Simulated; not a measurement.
# CH5ClSi: molecular dynamics

Aim: follow the molecule's vibrations and see whether its bonds hold. The start is relaxed first. Runs: 250 steps of 0.5 fs under a Nosé-Hoover thermostat at 2000 K; 250 steps of 0.25 fs under a Nosé-Hoover thermostat at 2000 K. SMILES of the start: C[SiH2]Cl.

Method: RKS revPBE/6-31G*.

**1. The system as given**

Bond lengths: Si1–Cl2 2.130 Å, Si1–C3 1.870 Å, C3–H4 1.110 Å, C3–H5 1.110 Å, C3–H6 1.110 Å, Si1–H7 1.459 Å, Si1–H8 1.459 Å. Angles: Cl2–Si1–C3 109.4°, Cl2–Si1–H7 109.5°, Cl2–Si1–H8 109.5°, C3–Si1–H7 109.5°, C3–Si1–H8 109.5°, H7–Si1–H8 109.5°, Si1–C3–H4 109.5°, Si1–C3–H5 109.5°, Si1–C3–H6 109.5°, H4–C3–H5 109.4°, H4–C3–H6 109.4°, H5–C3–H6 109.4°.

As a file:

```xyz
8

Si    0.0000    0.0000    0.0000
Cl    0.0000    0.0000    2.1300
C     1.7634    0.0000   -0.6227
H     2.1111   -1.0463   -0.7509
H     1.8119    0.5276   -1.5981
H     2.4154    0.5187    0.1108
H    -0.6877    1.1914   -0.4862
H    -0.6877   -1.1914   -0.4862
```

**2. Preparing the start**

File input.yaml:

```yaml
crystal:
  periodic: [false, false, false]
  atoms:
    - { symbol: Si, position_ang: [0.0, 0.0, 0.0] }
    - { symbol: Cl, position_ang: [0.0, 0.0, 2.13] }
    - { symbol: C, position_ang: [1.7634, 0.0, -0.6227] }
    - { symbol: H, position_ang: [2.1111, -1.0463, -0.7509] }
    - { symbol: H, position_ang: [1.8119, 0.5276, -1.5981] }
    - { symbol: H, position_ang: [2.4154, 0.5187, 0.1108] }
    - { symbol: H, position_ang: [-0.6877, 1.1914, -0.4862] }
    - { symbol: H, position_ang: [-0.6877, -1.1914, -0.4862] }
basis:
  gaussian: { orbitals: "6-31G*" }
hamiltonian:
  xc: revpbe
relax:
  f_tol: 0.02
  max_steps: 40
```

On the command line:

```bash
$ dft run input.yaml --threads 1 --pin off --max-ram 2048MiB --backend cpu --events-out ev --progress --plain --runs-dir out
```

Log, cut to the lines that bear on the results:

```text
Warning: RAYON_NUM_THREADS=1 ignored (pool sized by the plan → 1); use --threads N
[...]
Functional definition: revPBE
[...]
824 factors; their error is unknown
[...]
mean field -21514.92327251 eV, -790.6588469261 hartree, gradient 5.4e-5 eV, S^2 0.000000; 0 other end points of the search recorded, 0 dependent functions left out
[...]
reference -21514.92330790 eV, -790.6588482264 hartree; 21, 21 occupied and 42, 42 virtual orbitals, 824 factors
relax step   1: F+E_penalty+E_count = -21514.92327251 eV  Δ(F+E_penalty+E_count) = +0.000e0 eV  max|allowed force component| = 7.349e-1 eV/Å  Δτ_max = 0.0000 Å  (24 SCF iters, accepted)
[...]
relax step   6: F+E_penalty+E_count = -21515.02313999 eV  Δ(F+E_penalty+E_count) = -1.129e-2 eV  max|allowed force component| = 4.497e-2 eV/Å  Δτ_max = 0.0433 Å  (26 SCF iters, accepted)
[...]
relax step   7: F+E_penalty+E_count = -21515.02340347 eV  Δ(F+E_penalty+E_count) = -2.635e-4 eV  max|allowed force component| = 2.793e-3 eV/Å  Δτ_max = 0.0176 Å  (26 SCF iters, accepted)
824 factors; their error is unknown
[...]
mean field -21515.02340347 eV, -790.6625266709 hartree, gradient 1.6e-5 eV, S^2 0.000000; 1 other end points of the search recorded, 0 dependent functions left out
[...]
reference -21515.02343857 eV, -790.6625279606 hartree; 21, 21 occupied and 42, 42 virtual orbitals, 824 factors
Total energy: -21515.02343857 eV, -790.6625279606 hartree
Atom 0 at     0.002620     0.020275     0.003106 Å, force     0.001998    -0.000421     0.000230 eV/Å
Atom 1 at    -0.046253    -0.265293     2.081612 Å, force    -0.000118    -0.001138    -0.000013 eV/Å
Atom 2 at     1.785334    -0.000189    -0.621733 Å, force    -0.002216     0.000439     0.000333 eV/Å
Atom 3 at     2.267422    -0.971422    -0.419556 Å, force     0.000529    -0.000272     0.002445 eV/Å
Atom 4 at     1.799114     0.171214    -1.713557 Å, force     0.000323    -0.001448    -0.002793 eV/Å
Atom 5 at     2.384622     0.791638    -0.141644 Å, force    -0.000166     0.001546    -0.000233 eV/Å
Atom 6 at    -0.660444     1.335156    -0.278100 Å, force     0.000172     0.000115     0.000845 eV/Å
Atom 7 at    -0.806015    -1.081380    -0.613428 Å, force    -0.000522     0.001178    -0.000815 eV/Å
Dipole moment:     0.202057     0.048575    -0.436495 e Å
```

Run time: 12 s. Hardware: 1 thread of Arm Neoverse V2, shared host; peak memory 0.13 GiB.

Relaxation path:

| step | energy from step 1 (eV) | largest force component (eV/Å) |
| --- | --- | --- |
| 1 | 0.0000 | 0.7349 |
| 2 | -0.0678 | 0.4138 |
| 3 | -0.0797 | 0.0992 |
| 4 | -0.0868 | 0.1009 |
| 5 | -0.0886 | 0.4005 |
| 6 | -0.0999 | 0.0450 |
| 7 | -0.1001 | 0.0028 |

Step 1 is the start.

After: Bond lengths: Si1–Cl2 2.099 Å, Si1–C3 1.889 Å, C3–H4 1.103 Å, C3–H5 1.105 Å, C3–H6 1.103 Å, Si1–H7 1.499 Å, Si1–H8 1.499 Å. Angles: Cl2–Si1–C3 110.4°, Cl2–Si1–H7 107.1°, Cl2–Si1–H8 107.1°, C3–Si1–H7 111.4°, C3–Si1–H8 111.4°, H7–Si1–H8 109.2°, Si1–C3–H4 111.2°, Si1–C3–H5 109.7°, Si1–C3–H6 111.2°, H4–C3–H5 108.2°, H4–C3–H6 108.4°, H5–C3–H6 108.2°.

**3. Run 1**

250 steps of 0.5 fs under a Nosé-Hoover thermostat at 2000 K, from the relaxed start.

File input.yaml:

```yaml
crystal:
  periodic: [false, false, false]
  atoms:
    - { symbol: Si, position_ang: [0.00262, 0.020275, 0.003106] }
    - { symbol: Cl, position_ang: [-0.046253, -0.265293, 2.081612] }
    - { symbol: C, position_ang: [1.785334, -0.000189, -0.621733] }
    - { symbol: H, position_ang: [2.267422, -0.971422, -0.419556] }
    - { symbol: H, position_ang: [1.799114, 0.171214, -1.713557] }
    - { symbol: H, position_ang: [2.384622, 0.791638, -0.141644] }
    - { symbol: H, position_ang: [-0.660444, 1.335156, -0.2781] }
    - { symbol: H, position_ang: [-0.806015, -1.08138, -0.613428] }
basis:
  gaussian: { orbitals: "6-31G*" }
hamiltonian:
  xc: revpbe
md:
  timestep: 0.5
  n_steps: 250
  ensemble: nvt_nose_hoover
  temperature: 2000.0
  initial_velocities: maxwell_boltzmann
  seed: 227864
  nose_hoover: { tau: 20.0, chain_length: 1 }
```

On the command line:

```bash
$ dft run input.yaml --threads 1 --pin off --max-ram 2048MiB --backend cpu --events-out ev --progress --plain --runs-dir out
```

Log, cut to the lines that bear on the results:

```text
Warning: RAYON_NUM_THREADS=1 ignored (pool sized by the plan → 1); use --threads N
[...]
[... 1 set-up line as earlier in the session ...]
[...]
824 factors; their error is unknown
[...]
mean field -21515.02340417 eV, -790.6625266966 hartree, gradient 5.0e-5 eV, S^2 0.000000; 0 other end points of the search recorded, 0 dependent functions left out
[...]
reference -21515.02343926 eV, -790.6625279862 hartree; 21, 21 occupied and 42, 42 virtual orbitals, 824 factors
md step     0: t =     0.00 fs  T =  2000.0 K  F+E_penalty+E_count = -21515.02340417 eV  E_kin = 1.551120 eV  conserved = -21513.47228418 eV  (23 SCF iters)
[...]
md step    18: t =     9.00 fs  T =   854.2 K  F+E_penalty+E_count = -21514.08033969 eV  E_kin = 0.662488 eV  conserved = -21513.46501323 eV  (27 SCF iters)
[...]
md step    36: t =    18.00 fs  T =   737.9 K  F+E_penalty+E_count = -21513.76156870 eV  E_kin = 0.572290 eV  conserved = -21513.46321458 eV  (26 SCF iters)
[...]
md step    54: t =    27.00 fs  T =  1512.6 K  F+E_penalty+E_count = -21513.85606518 eV  E_kin = 1.173117 eV  conserved = -21513.46622687 eV  (27 SCF iters)
[...]
md step    72: t =    36.00 fs  T =  2750.5 K  F+E_penalty+E_count = -21514.15822305 eV  E_kin = 2.133150 eV  conserved = -21513.46498733 eV  (28 SCF iters)
md step    73: t =    36.50 fs  T =  2697.5 K  F+E_penalty+E_count = -21514.06002954 eV  E_kin = 2.092071 eV  conserved = -21513.46371623 eV  (28 SCF iters)
md step    74: t =    37.00 fs  T =  2610.2 K  F+E_penalty+E_count = -21513.93825889 eV  E_kin = 2.024382 eV  conserved = -21513.46315039 eV  (28 SCF iters)
```

**4. The output, continued: dynamics from the start**

Output, continued, cut to the lines that bear on the results:

```text
md step    75: t =    37.50 fs  T =  2496.1 K  F+E_penalty+E_count = -21513.79902620 eV  E_kin = 1.935878 eV  conserved = -21513.46315843 eV  (28 SCF iters)
[...]
md step    99: t =    49.50 fs  T =  3305.7 K  F+E_penalty+E_count = -21513.31681473 eV  E_kin = 2.563781 eV  conserved = -21513.46325534 eV  (29 SCF iters)
[...]
md step   123: t =    61.50 fs  T =  4167.2 K  F+E_penalty+E_count = -21513.38748318 eV  E_kin = 3.231887 eV  conserved = -21513.46127623 eV  (29 SCF iters)
[...]
md step   147: t =    73.50 fs  T =  4210.5 K  F+E_penalty+E_count = -21514.08724082 eV  E_kin = 3.265464 eV  conserved = -21513.46728992 eV  (27 SCF iters)
[...]
md step   170: t =    85.00 fs  T =  2969.5 K  F+E_penalty+E_count = -21514.35056641 eV  E_kin = 2.303018 eV  conserved = -21513.47793799 eV  (27 SCF iters)
md step   171: t =    85.50 fs  T =  2943.6 K  F+E_penalty+E_count = -21514.39623428 eV  E_kin = 2.282917 eV  conserved = -21513.47504393 eV  (28 SCF iters)
```

**5. More of the same log: dynamics from the start**

Output, continued, cut to the lines that bear on the results:

```text
md step   172: t =    86.00 fs  T =  2733.2 K  F+E_penalty+E_count = -21514.29647639 eV  E_kin = 2.119793 eV  conserved = -21513.47125178 eV  (26 SCF iters)
[...]
md step   191: t =    95.50 fs  T =  1630.3 K  F+E_penalty+E_count = -21514.04845397 eV  E_kin = 1.264383 eV  conserved = -21513.46957049 eV  (26 SCF iters)
[...]
md step   210: t =   105.00 fs  T =  1418.6 K  F+E_penalty+E_count = -21514.38792267 eV  E_kin = 1.100193 eV  conserved = -21513.47609967 eV  (26 SCF iters)
[...]
md step   229: t =   114.50 fs  T =   807.5 K  F+E_penalty+E_count = -21514.12371566 eV  E_kin = 0.626256 eV  conserved = -21513.47181393 eV  (27 SCF iters)
[...]
md step   248: t =   124.00 fs  T =   802.1 K  F+E_penalty+E_count = -21514.12539351 eV  E_kin = 0.622108 eV  conserved = -21513.46832769 eV  (28 SCF iters)
[...]
md step   250: t =   125.00 fs  T =   973.7 K  F+E_penalty+E_count = -21514.25173027 eV  E_kin = 0.755198 eV  conserved = -21513.46963572 eV  (25 SCF iters)
Total energy: -21514.25176605 eV, -790.6341695188 hartree
Atom 0 at     0.041762    -0.235606    -0.035836 Å, force    -0.568910    -0.035652     1.285775 eV/Å
Atom 1 at    -0.089841    -0.034251     2.128829 Å, force     0.230220     0.007174    -0.870510 eV/Å
Atom 2 at     1.803268    -0.000089    -0.665242 Å, force     2.675418     0.320691    -0.674742 eV/Å
Atom 3 at     2.632790    -0.323578     0.236729 Å, force    -2.072167     1.217978    -2.474308 eV/Å
Atom 4 at     2.029442    -0.709120    -1.573317 Å, force    -0.432352     0.861079     1.480016 eV/Å
Atom 5 at     1.981274     1.108848    -1.162977 Å, force    -0.179110    -2.406462     1.669626 eV/Å
Atom 6 at    -0.939003     0.812527    -0.509386 Å, force     0.211421    -0.242730    -0.168033 eV/Å
Atom 7 at    -0.491155    -1.640708    -0.214421 Å, force     0.135480     0.277923    -0.247826 eV/Å
Dipole moment:     0.246981    -0.027345    -0.592637 e Å
```

Wall time 5.8 min (1 thread of Arm Neoverse V2, shared host); peak memory 0.11 GiB.

**6. What the atoms did**

One step in 18; energies are changes from step 0:

| time (fs) | T (K) | potential energy change (meV/atom) | conserved energy change (meV/atom) |
| --- | --- | --- | --- |
| 0.0 | 2000 | 0.0 | 0.00 |
| 9.0 | 854 | 117.9 | 0.91 |
| 18.0 | 738 | 157.7 | 1.13 |
| 27.0 | 1513 | 145.9 | 0.76 |
| 36.0 | 2750 | 108.1 | 0.91 |
| 45.0 | 3123 | 161.5 | 0.50 |
| 54.0 | 3056 | 280.3 | 1.95 |
| 63.0 | 3109 | 302.6 | 1.99 |
| 72.0 | 4352 | 128.2 | 0.91 |
| 81.0 | 2762 | 155.0 | -0.12 |
| 90.0 | 938 | 229.2 | 1.34 |
| 99.0 | 1388 | 116.1 | 0.52 |
| 108.0 | 1411 | 69.5 | -0.49 |
| 117.0 | 832 | 107.4 | -0.05 |
| 125.0 | 974 | 96.5 | 0.33 |

time (fs), T (K) and a bar:
```
      0.0       2000 ##########
      5.5        968 ##
     11.0       1325 #####
     16.5        974 ###
     21.5       1925 ##########
     27.0       1513 #######
     32.5       1716 ########
     38.0       2354 #############
     43.5       1805 #########
     49.0       3357 #####################
     54.5       3264 ####################
     60.0       4536 ##############################
     65.0       2072 ###########
     70.5       3854 #########################
     76.0       2446 ##############
     81.5       2492 ##############
     87.0       2053 ###########
     92.5       1684 ########
     98.0       1733 ########
    103.5       1657 ########
    108.5       1561 #######
    114.0        648 
    119.5       1044 ###
    125.0        974 ###
```

Maxima of the velocity power spectrum (cm⁻¹, relative height; resolution about 530 cm⁻¹): 400 (100), 1530 (59), 2070 (31).

**7. Snapshots as a file**

Positions (Å) and forces (eV/Å):

```xyz
8
time_fs=15.5 T=1127 dE=0.8934
Si   -0.002    0.010    0.007   -1.360   -0.047    0.078
Cl   -0.015   -0.248    2.037   -0.325    0.166    1.159
C     1.708    0.000   -0.535    2.711   -0.313    1.430
H     1.872   -1.129   -0.507    0.497    1.138   -1.572
H     1.864    0.755   -1.305   -0.019   -0.956   -1.675
H     2.574    0.360    0.101   -1.138   -0.220    0.549
H    -0.753    1.187   -0.532   -0.187    0.126    0.267
H    -0.632   -1.260   -0.472   -0.178    0.105   -0.237
8
time_fs=31.0 T=1276 dE=1.5557
Si   -0.102   -0.023   -0.016    1.216   -0.202   -1.027
Cl    0.007   -0.215    2.053   -0.134   -0.247    0.416
C     1.893   -0.033   -0.502   -2.851    3.447   -4.409
H     2.206   -0.639   -1.336   -0.068   -2.253    0.427
H     2.173    0.903   -1.322   -0.536   -0.904    3.386
H     2.202   -0.144    0.493    2.032    0.163    1.249
H    -1.055    1.135   -0.166    0.422    0.123   -0.267
H    -0.775   -1.178   -0.699   -0.081   -0.126    0.223
8
time_fs=47.0 T=3495 dE=1.2834
Si   -0.131   -0.094   -0.102    2.328    1.131    1.434
Cl    0.021   -0.182    2.111   -0.370   -0.206   -1.245
C     1.883    0.044   -0.514   -1.972   -7.889   -3.047
H     2.219   -0.218   -1.676   -0.808    1.022    2.828
H     2.296    0.823   -0.081    1.847    5.025    1.684
H     2.390   -0.809    0.154   -1.064    1.042   -1.436
H    -0.629    1.301   -0.299   -0.369   -0.096   -0.224
H    -1.101   -1.123   -0.625    0.409   -0.029    0.006
8
time_fs=62.5 T=3464 dE=2.1593
Si   -0.002   -0.086   -0.099   -4.308   -0.880    0.852
Cl    0.011   -0.151    2.112   -0.541    0.357   -1.066
C     1.676   -0.068   -0.486    3.558    2.409   -0.546
H     1.480    0.865   -1.357    1.877   -1.913    2.603
H     2.051    0.177    0.714    0.047    0.160   -3.690
H     2.310   -0.849   -0.970   -0.520    0.228    0.486
H    -0.606    1.106   -0.932   -0.073   -0.514    1.258
H    -0.826   -1.299   -0.466   -0.040    0.153    0.103
8
time_fs=78.0 T=2232 dE=1.9983
Si   -0.050   -0.134   -0.011    0.315   -0.007   -0.073
Cl   -0.024   -0.104    2.055    0.012    0.168    0.773
C     1.822   -0.042   -0.593    2.690    0.504    3.845
H     2.318    1.120   -0.034   -1.386   -2.889   -2.862
H     2.673   -0.720    0.161   -2.967    1.235   -1.911
H     1.959   -0.513   -1.625    0.350    1.598    0.733
H    -1.103    0.990   -0.367    1.060   -0.780   -0.136
H    -0.607   -1.502   -0.293   -0.073    0.171   -0.370
8
time_fs=94.0 T=1341 dE=1.2845
Si   -0.055   -0.210    0.039    1.737    1.593   -2.066
Cl   -0.052   -0.065    2.057   -0.202   -0.262    1.350
C     1.930   -0.009   -0.603   -6.718    1.446   -2.874
H     2.556    0.633   -0.205    3.486    2.764    3.895
H     2.158   -0.979   -0.718    1.862   -3.751   -0.612
H     1.925    0.578   -1.573   -0.697   -1.238   -0.161
H    -0.942    0.954   -0.450    0.377   -0.531    0.133
H    -0.631   -1.471   -0.557    0.156   -0.021    0.334
8
time_fs=109.5 T=1535 dE=0.4071
Si    0.060   -0.212   -0.027   -2.357   -0.442    0.445
Cl   -0.077   -0.050    2.115    0.138    0.077   -0.743
C     1.739   -0.021   -0.659    2.707   -1.895    1.734
H     2.320    0.118    0.341   -0.236    0.049   -1.584
H     2.236   -0.906   -1.193   -0.760    0.971    0.571
H     1.800    0.859   -1.243    0.388    1.295   -0.845
H    -0.790    0.882   -0.667    0.059   -0.298    0.400
H    -0.555   -1.566   -0.310    0.061    0.242    0.021
8
time_fs=125.0 T=974 dE=0.7717
Si    0.042   -0.236   -0.036   -0.569   -0.036    1.286
Cl   -0.090   -0.034    2.129    0.230    0.007   -0.871
C     1.803    0.000   -0.665    2.675    0.321   -0.675
H     2.633   -0.324    0.237   -2.072    1.218   -2.474
H     2.029   -0.709   -1.573   -0.432    0.861    1.480
H     1.981    1.109   -1.163   -0.179   -2.406    1.670
H    -0.939    0.812   -0.509    0.211   -0.243   -0.168
H    -0.491   -1.641   -0.214    0.136    0.278   -0.248
```

On run 1: Against a set 2000 K the second half averages 1849 K, going from 3464 to 974 K over that half. The conserved energy strays from its start by at most 2.98 meV/atom, 1.6 % of the mean kinetic energy, which is good for a step of 0.5 fs. The bonding pattern survives the run.

**8. Run 2**

250 steps of 0.25 fs under a Nosé-Hoover thermostat at 2000 K, from the relaxed start.

input.yaml: that of step 3 with these lines changed.

```diff
@@ -16,3 +16,3 @@
 md:
-  timestep: 0.5
+  timestep: 0.25
   n_steps: 250
@@ -21,3 +21,3 @@
   initial_velocities: maxwell_boltzmann
-  seed: 227864
-  nose_hoover: { tau: 20.0, chain_length: 1 }
+  seed: 966063
+  nose_hoover: { tau: 300.0, chain_length: 1 }
```

On the command line:

```bash
$ dft run input.yaml --threads 1 --pin off --max-ram 2048MiB --backend cpu --events-out ev --progress --plain --runs-dir out
```

Log, cut to the lines that bear on the results:

```text
Warning: RAYON_NUM_THREADS=1 ignored (pool sized by the plan → 1); use --threads N
[...]
[... 1 set-up line as earlier in the session ...]
[...]
824 factors; their error is unknown
[...]
mean field -21515.02340417 eV, -790.6625266966 hartree, gradient 5.0e-5 eV, S^2 0.000000; 0 other end points of the search recorded, 0 dependent functions left out
[...]
reference -21515.02343926 eV, -790.6625279862 hartree; 21, 21 occupied and 42, 42 virtual orbitals, 824 factors
md step     0: t =     0.00 fs  T =  2000.0 K  F+E_penalty+E_count = -21515.02340417 eV  E_kin = 1.551120 eV  conserved = -21513.47228418 eV  (23 SCF iters)
[...]
md step    18: t =     4.50 fs  T =  1083.0 K  F+E_penalty+E_count = -21514.31129838 eV  E_kin = 0.839901 eV  conserved = -21513.47143526 eV  (27 SCF iters)
[...]
md step    36: t =     9.00 fs  T =   451.7 K  F+E_penalty+E_count = -21513.82057222 eV  E_kin = 0.350319 eV  conserved = -21513.47042132 eV  (27 SCF iters)
[...]
md step    54: t =    13.50 fs  T =   819.0 K  F+E_penalty+E_count = -21514.10516398 eV  E_kin = 0.635180 eV  conserved = -21513.47049117 eV  (27 SCF iters)
[...]
md step    72: t =    18.00 fs  T =  1227.9 K  F+E_penalty+E_count = -21514.42220191 eV  E_kin = 0.952338 eV  conserved = -21513.47106945 eV  (27 SCF iters)
md step    73: t =    18.25 fs  T =  1207.4 K  F+E_penalty+E_count = -21514.40615149 eV  E_kin = 0.936433 eV  conserved = -21513.47097115 eV  (28 SCF iters)
md step    74: t =    18.50 fs  T =  1188.4 K  F+E_penalty+E_count = -21514.39120981 eV  E_kin = 0.921639 eV  conserved = -21513.47087010 eV  (28 SCF iters)
```

**9. More of the same log: dynamics from the start**

The log, continued, cut to the lines that bear on the results:

```text
md step    75: t =    18.75 fs  T =  1172.8 K  F+E_penalty+E_count = -21514.37896682 eV  E_kin = 0.909540 eV  conserved = -21513.47077219 eV  (26 SCF iters)
[...]
md step    99: t =    24.75 fs  T =   879.3 K  F+E_penalty+E_count = -21514.14982313 eV  E_kin = 0.681960 eV  conserved = -21513.47055052 eV  (27 SCF iters)
[...]
md step   123: t =    30.75 fs  T =   548.0 K  F+E_penalty+E_count = -21513.89199444 eV  E_kin = 0.424973 eV  conserved = -21513.47052230 eV  (28 SCF iters)
[...]
md step   147: t =    36.75 fs  T =  1472.7 K  F+E_penalty+E_count = -21514.60763357 eV  E_kin = 1.142160 eV  conserved = -21513.47115760 eV  (28 SCF iters)
[...]
md step   170: t =    42.50 fs  T =   730.5 K  F+E_penalty+E_count = -21514.02943779 eV  E_kin = 0.566545 eV  conserved = -21513.47062158 eV  (29 SCF iters)
md step   171: t =    42.75 fs  T =   745.8 K  F+E_penalty+E_count = -21514.04135053 eV  E_kin = 0.578441 eV  conserved = -21513.47070356 eV  (27 SCF iters)
```

**10. The output, continued: dynamics from the start**

Output, continued, cut to the lines that bear on the results:

```text
md step   172: t =    43.00 fs  T =   768.3 K  F+E_penalty+E_count = -21514.05880570 eV  E_kin = 0.595846 eV  conserved = -21513.47082140 eV  (29 SCF iters)
[...]
md step   191: t =    47.75 fs  T =   634.9 K  F+E_penalty+E_count = -21513.95421509 eV  E_kin = 0.492438 eV  conserved = -21513.47102328 eV  (26 SCF iters)
[...]
md step   210: t =    52.50 fs  T =   899.5 K  F+E_penalty+E_count = -21514.15776043 eV  E_kin = 0.697643 eV  conserved = -21513.47094976 eV  (26 SCF iters)
[...]
md step   229: t =    57.25 fs  T =  1175.3 K  F+E_penalty+E_count = -21514.36902362 eV  E_kin = 0.911491 eV  conserved = -21513.47104278 eV  (27 SCF iters)
[...]
md step   248: t =    62.00 fs  T =  1026.5 K  F+E_penalty+E_count = -21514.25122666 eV  E_kin = 0.796137 eV  conserved = -21513.47128991 eV  (27 SCF iters)
[...]
md step   250: t =    62.50 fs  T =   933.5 K  F+E_penalty+E_count = -21514.17871183 eV  E_kin = 0.723964 eV  conserved = -21513.47120844 eV  (26 SCF iters)
Total energy: -21514.17874750 eV, -790.6314861366 hartree
Atom 0 at     0.048268     0.065041     0.042837 Å, force    -1.549066    -0.008013    -0.367943 eV/Å
Atom 1 at    -0.080640    -0.302954     2.082620 Å, force     0.484021    -0.064143     0.538902 eV/Å
Atom 2 at     1.807805    -0.005539    -0.729833 Å, force     1.368216     0.289370     2.309666 eV/Å
Atom 3 at     2.568176    -0.210356     0.196615 Å, force    -1.605688    -0.382837    -2.104840 eV/Å
Atom 4 at     1.764780    -0.755820    -1.523389 Å, force     0.542920    -0.533582     0.092071 eV/Å
Atom 5 at     2.297095     0.902806    -1.146469 Å, force    -0.881973     0.105954    -0.035190 eV/Å
Atom 6 at    -0.822521     1.241634    -0.135247 Å, force     0.467008     1.099036    -0.075397 eV/Å
Atom 7 at    -1.153101    -0.792091    -0.412130 Å, force     1.174562    -0.505786    -0.357269 eV/Å
Dipole moment:     0.377856     0.049743    -0.464549 e Å
```

Run time: 5.8 min. Hardware: 1 thread of Arm Neoverse V2, shared host; peak memory 0.11 GiB.

(Continued in part 2 of 2.)
